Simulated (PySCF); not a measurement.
# NEVPT2(8,8)/STO-3G run of BN (boron nitride)

Aim: the vertical triplet–singlet gap of BN (boron nitride) at NEVPT2(8,8)/STO-3G, from 2 runs. The job is set up through a Python script.

Program for the calculation: PySCF 2.14.0.

14 further runs of the same task are left out: 5 that didn't finish, 9 set aside as unsound or not needed.

## (1) The structure to begin with

BN has 2 atoms, charge 0, and is taken as a triplet. SMILES: `B#N`. Geometry: relaxed at PBE0-D4/def2-TZVP.

Bond lengths: B1–N2 1.315 Å.

## (2) The energy at NEVPT2(8,8)/STO-3G

The input, calc.py:

```python
import numpy
from pyscf import gto, scf, mp, mcscf, mrpt

system = gto.M(
    atom='''
B      0.000000     0.000000    -0.023520
N      0.000000     0.000000     1.291950
''',
    verbose=4,
    max_memory=1860,
    charge=0,
    basis='sto-3g',
    spin=2,
)

mf = system.ROHF()
mf.conv_tol = 1e-10
mf.kernel()
if not mf.converged:
    mf = mf.newton().run(mf.mo_coeff, mf.mo_occ)

pt = mp.MP2(scf.addons.convert_to_uhf(mf)).run()
noons, natorbs = mcscf.addons.make_natural_orbitals(pt)
print('natural occupations', numpy.round(noons[:40], 4))
cas = mcscf.CASSCF(mf, 8, 8)
cas.fix_spin_(ss=2.0)
cas.natorb = True
cas.kernel(natorbs)
e_pt2 = mrpt.NEVPT(cas).kernel()
e_final = cas.e_tot + e_pt2
print(f'total energy: {e_final:.8f} hartree')
```

Started as:

```sh
$ OMP_NUM_THREADS=1 python calc.py
```

Log:

```text
PySCF version 2.14.0

[INPUT] num. atoms = 2
[INPUT] num. electrons = 12
[INPUT] charge = 0
[INPUT] spin (= nelec alpha-beta = 2S) = 2
[INPUT] symmetry False subgroup None
[INPUT] Mole.unit = angstrom
[INPUT] Symbol           X                Y                Z      unit          X                Y                Z       unit  Magmom
[INPUT]  1 B      0.000000000000   0.000000000000  -0.023520000000 AA    0.000000000000   0.000000000000  -0.044446358450 Bohr   0.0
[INPUT]  2 N      0.000000000000   0.000000000000   1.291950000000 AA    0.000000000000   0.000000000000   2.441431666632 Bohr   0.0

nuclear repulsion = 14.0795323209195
number of shells = 6
number of NR pGTOs = 30
number of NR cGTOs = 10
basis = sto-3g
ecp = {}

[... 45 lines left out ...]
converged SCF energy = -77.9388225240137
[... 31 lines left out ...]
sorting_mo_energy = False
[... 20 lines left out ...]
1-step CASSCF converged in   3 macro ( 14 JK   6 micro) steps
[... 3 lines left out ...]
Natural orbital (expansion on meta-Lowdin AOs) in CAS space
[... 19 lines left out ...]
<CAS-nat-orb|mo-hf>  10     10      -0.99918975
CASSCF energy = -78.0525333264697
CASCI E = -78.0525333264697  E(CI) = -18.1320792220381  S^2 = 2.0000000

******** <class 'pyscf.mrpt.nevpt2.NEVPT'> ********
NEVPT2 (5e+3e, 8o), ncore = 2, nvir = 0
root = 0
Natural occ [1.98745976 1.94977666 1.90165731 1.01042291 0.97914128 0.1038045
 0.04768128 0.0200563 ]
Natural orbital (expansion on meta-Lowdin AOs) in CAS space
               #1        #2        #3        #4        #5
0 B 1s          -0.01257  -0.00712  -0.00000   0.01075   0.00000
0 B 2s           0.29583   0.51823   0.00000  -0.67835  -0.00000
0 B 2px         -0.00000   0.00000   0.00385  -0.00000   0.55539
[... 6 lines of this table left out ...]
1 N 2pz         -0.04222  -0.80612  -0.00000  -0.32183  -0.00000
               #6        #7        #8
0 B 1s           0.00000   0.00000   0.00768
0 B 2s           0.00000  -0.00000  -0.42824
0 B 2px          0.00526   0.83157  -0.00000
[... 6 lines of this table left out ...]
1 N 2pz          0.00000  -0.00000  -0.49476
<CAS-nat-orb|mo-hf>  3      3        0.97733773
<CAS-nat-orb|mo-hf>  4      4       -0.97307796
<CAS-nat-orb|mo-hf>  5      5        0.99990799
<CAS-nat-orb|mo-hf>  6      6       -0.99442071
<CAS-nat-orb|mo-hf>  7      7        0.99998920
<CAS-nat-orb|mo-hf>  8      8        0.99990799
<CAS-nat-orb|mo-hf>  9      9        0.99998920
<CAS-nat-orb|mo-hf>  10     10      -0.99918975
Sr    (-1)',   E = -0.00000000000000
Si    (+1)',   E = -0.00026044824207
Sijrs (0)  ,   E = 0.00000000000000
Sijr  (+1) ,   E = -0.00000000000000
Srsi  (-1) ,   E = -0.00000000000000
Srs   (-2) ,   E = 0.00000000000000
Sij   (+2) ,   E = -0.00011851194820
Sir   (0)' ,   E = -0.00000000000000
Nevpt2 Energy = -0.000378960190272
total energy: -78.05291229 hartree
```

It took 1.7 s on 1 thread of Arm Neoverse V2, shared host; peak memory 0.13 GiB.

## (3) The singlet

The input, calc.py:

```python
import numpy
from pyscf import gto, scf, mp, mcscf, mrpt

mol = gto.Mole()
mol.atom = [
    ('B', (-0.000000, -0.000000, -0.023520)),
    ('N', (0.000000, 0.000000, 1.291950)),
]
mol.verbose = 4
mol.max_memory = 1860
mol.charge = 0
mol.basis = 'sto-3g'
mol.build()

mf = mol.RHF()
mf.conv_tol = 1e-10
mf.kernel()
if not mf.converged:
    mf = mf.newton().run(mf.mo_coeff, mf.mo_occ)

pt = mp.MP2(scf.addons.convert_to_uhf(mf)).run()
noons, natorbs = mcscf.addons.make_natural_orbitals(pt)
print('natural occupations', numpy.round(noons[:40], 4))
cas = mcscf.CASSCF(mf, 8, 8)
cas.fix_spin_(ss=0.0)
cas.natorb = True
cas.kernel(natorbs)
e_pt2 = mrpt.NEVPT(cas).kernel()
energy = cas.e_tot + e_pt2
print(f'total energy: {energy:.8f} hartree')
```

Started as:

```sh
$ OMP_NUM_THREADS=1 python calc.py
```

Log:

```text
PySCF version 2.14.0

[INPUT] num. atoms = 2
[INPUT] num. electrons = 12
[INPUT] charge = 0
[INPUT] spin (= nelec alpha-beta = 2S) = 0
[INPUT] symmetry False subgroup None
[INPUT] Mole.unit = angstrom
[INPUT] Symbol           X                Y                Z      unit          X                Y                Z       unit  Magmom
[INPUT]  1 B      0.000000000000   0.000000000000  -0.023520000000 AA    0.000000000000   0.000000000000  -0.044446358450 Bohr   0.0
[INPUT]  2 N      0.000000000000   0.000000000000   1.291950000000 AA    0.000000000000   0.000000000000   2.441431666632 Bohr   0.0

nuclear repulsion = 14.0795323209195
number of shells = 6
number of NR pGTOs = 30
number of NR cGTOs = 10
basis = sto-3g
ecp = {}

[... 41 lines left out ...]
converged SCF energy = -77.8361070836529
[... 31 lines left out ...]
sorting_mo_energy = False
[... 24 lines left out ...]
1-step CASSCF converged in   5 macro ( 38 JK  12 micro) steps
[... 3 lines left out ...]
Natural orbital (expansion on meta-Lowdin AOs) in CAS space
[... 24 lines left out ...]
CASSCF energy = -78.0736971433799
[... 2 lines left out ...]
******** <class 'pyscf.mrpt.nevpt2.NEVPT'> ********
NEVPT2 (4e+4e, 8o), ncore = 2, nvir = 0
root = 0
Natural occ [1.98769807 1.88335669 1.88335669 1.68473077 0.31123285 0.1184435
 0.1184435  0.01273795]
Natural orbital (expansion on meta-Lowdin AOs) in CAS space
               #1        #2        #3        #4        #5
0 B 1s          -0.01296  -0.00000  -0.00000   0.01224   0.00801
0 B 2s           0.39549   0.00000   0.00000  -0.63934  -0.52676
0 B 2px         -0.00000   0.16205   0.56672   0.00000   0.00000
[... 6 lines of this table left out ...]
1 N 2pz         -0.20437  -0.00001  -0.00000   0.63829  -0.60571
               #6        #7        #8
0 B 1s          -0.00000  -0.00000   0.00701
0 B 2s           0.00000   0.00000  -0.39612
0 B 2px          0.65983   0.46604   0.00000
[... 6 lines of this table left out ...]
1 N 2pz          0.00000   0.00000  -0.42887
<CAS-nat-orb|mo-hf>  3      3        0.99736598
<CAS-nat-orb|mo-hf>  4      5        0.75461649
<CAS-nat-orb|mo-hf>  4      6       -0.65590842
<CAS-nat-orb|mo-hf>  5      5        0.65590842
<CAS-nat-orb|mo-hf>  5      6        0.75461649
<CAS-nat-orb|mo-hf>  6      4       -0.99518110
<CAS-nat-orb|mo-hf>  7      7        0.98874926
<CAS-nat-orb|mo-hf>  8      8        0.62079239
<CAS-nat-orb|mo-hf>  8      9        0.78375935
<CAS-nat-orb|mo-hf>  9      8        0.78375935
<CAS-nat-orb|mo-hf>  9      9       -0.62079239
<CAS-nat-orb|mo-hf>  10     10      -0.99301551
Sr    (-1)',   E = -0.00000000000000
Si    (+1)',   E = -0.00030777452747
Sijrs (0)  ,   E = 0.00000000000000
Sijr  (+1) ,   E = -0.00000000000000
Srsi  (-1) ,   E = -0.00000000000000
Srs   (-2) ,   E = 0.00000000000000
Sij   (+2) ,   E = -0.00012243886257
Sir   (0)' ,   E = -0.00000000000000
Nevpt2 Energy = -0.000430213390040
total energy: -78.07412736 hartree
```

Wall time 2.3 s (1 thread of Arm Neoverse V2, shared host); peak memory 0.13 GiB.

## (4) Results

At NEVPT2(8,8)/STO-3G:

```
                                        quantity         value
                           triplet: total energy  -78.05291 Eh
   triplet: dipole moment (Hartree–Fock density)        2.26 D
                           singlet: total energy  -78.07413 Eh
   singlet: dipole moment (Hartree–Fock density)        3.12 D
    singlet: HOMO energy (Hartree–Fock orbitals)      -8.79 eV
    singlet: LUMO energy (Hartree–Fock orbitals)       1.58 eV
  singlet: HOMO–LUMO gap (Hartree–Fock orbitals)      10.37 eV
vertical energy of the singlet above the triplet     -0.577 eV
```

What this shows: At this shape the singlet lies 0.58 eV (55.7 kJ/mol) below the triplet. In a minimal basis such a difference can be off by several eV, whatever the method.
